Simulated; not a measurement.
A first try at a rigid scan of one bond length of CH2BN, SMILES B1C=N1, using the Python package of the program (0.2.0).

Script `ch2bn_scan.py`:
```python
'''Stretching a bond of CH2BN, the rest held rigid.'''

import dft as az
from ase import Atoms
import numpy as np

atoms = Atoms(['B', 'C', 'N', 'H', 'H'], positions=[
    (-1.1548, -0.43539, -0.44729),
    (1.22094, 0.39381, 0.45221),
    (0.56899, -2.09832, 0.42896),
    (-3.11838, 0.1217, -1.32978),
    (2.57755, 1.87893, 0.81767),
])
geometry = az.Crystal.molecule_from_ase(atoms)

symbols = [site.symbol for site in geometry.cartesian_sites]
start = np.array([site.position_ang for site in geometry.cartesian_sites])
axis = (start[4] - start[1]) / np.linalg.norm(start[4] - start[1])
moving = [4]
lengths, energies = [0.952, 0.995, 1.039, 1.082, 1.125, 1.168, 1.212, 1.277], []
for length in lengths:
    xyz = start.copy()
    xyz[moving] += (length - np.linalg.norm(start[4] - start[1])) * axis
    point = az.Crystal.molecule()
    for symbol, place in zip(symbols, xyz):
        point = point.atom(symbol, place.tolist())
    base = point.calculation()
    base = base.basis(gaussian='6-31G*')
    base = base.functional('pbe0')
    report = base.run(threads=1).report
    energies.append(report['free_energy_ev'])
    print(f'r = {length:6.3f} A  E = {energies[-1]:.5f} eV  <S^2> = {abs(report["mean_field"]["state"]["spin_squared"]):.3f}')

# quartic fit about the minimum
fit = np.polynomial.Polynomial.fit(lengths, np.array(energies) - min(energies), 4).convert()
roots = [r.real for r in fit.deriv().roots() if abs(r.imag) < 1e-9 and fit.deriv(2)(r.real) > 0]
r_e = min(roots, key=lambda r: abs(r - lengths[int(np.argmin(energies))]))
print(f'minimum of the fit at {r_e:.4f} A, force constant {fit.deriv(2)(r_e):.2f} eV/A^2')
```

```console
$ python ch2bn_scan.py
r =  0.952 A  E = -3210.32200 eV  <S^2> = 0.000
r =  0.995 A  E = -3210.61472 eV  <S^2> = 0.000
r =  1.039 A  E = -3210.79878 eV  <S^2> = 0.000
r =  1.082 A  E = -3210.89042 eV  <S^2> = 0.000
r =  1.125 A  E = -3210.91423 eV  <S^2> = 0.000
r =  1.168 A  E = -3210.88551 eV  <S^2> = 0.000
r =  1.212 A  E = -3210.81450 eV  <S^2> = 0.000
r =  1.277 A  E = -3210.65395 eV  <S^2> = 0.000
minimum of the fit at 1.1209 A, force constant 28.85 eV/A^2
```

No error stopped it. What is wrong with the input all the same?

The fault: lengths in bohr are read as angstrom. Mended:

```diff
--- before
+++ after
@@ -7,7 +7,7 @@
 atoms = Atoms(['B', 'C', 'N', 'H', 'H'], positions=[
-    (-1.1548, -0.43539, -0.44729),
-    (1.22094, 0.39381, 0.45221),
-    (0.56899, -2.09832, 0.42896),
-    (-3.11838, 0.1217, -1.32978),
-    (2.57755, 1.87893, 0.81767),
+    (-0.6111, -0.2304, -0.2367),
+    (0.6461, 0.2084, 0.2393),
+    (0.3011, -1.1104, 0.227),
+    (-1.6502, 0.0644, -0.7037),
+    (1.364, 0.9943, 0.4327),
 ])
```

The mended script runs so:

```console
$ python ch2bn_scan.py
r =  0.952 A  E = -3229.07645 eV  <S^2> = 0.000
r =  0.995 A  E = -3229.31743 eV  <S^2> = 0.000
r =  1.039 A  E = -3229.44825 eV  <S^2> = 0.000
r =  1.082 A  E = -3229.48743 eV  <S^2> = 0.000
r =  1.125 A  E = -3229.45836 eV  <S^2> = 0.000
r =  1.168 A  E = -3229.37645 eV  <S^2> = 0.000
r =  1.212 A  E = -3229.25089 eV  <S^2> = 0.000
r =  1.277 A  E = -3229.01010 eV  <S^2> = 0.000
minimum of the fit at 1.0832 A, force constant 36.67 eV/A^2
```

Reading the output:
- Total energies depend on the basis set; only differences at equal settings carry meaning.
- The rest of the molecule is held rigid at a force-field or estimated start geometry, and the basis set is modest; single-reference methods fail as a bond breaks.
- The orbitals are restricted, so S² is zero by construction.
- Wall time of the script: 5.2 s on 1 thread of Intel(R) Xeon(R) 6975P-C (Granite Rapids), with other jobs on the host, peak memory 0.17 GiB.

(Lines on the test bed's own set-up are left out of the output.)
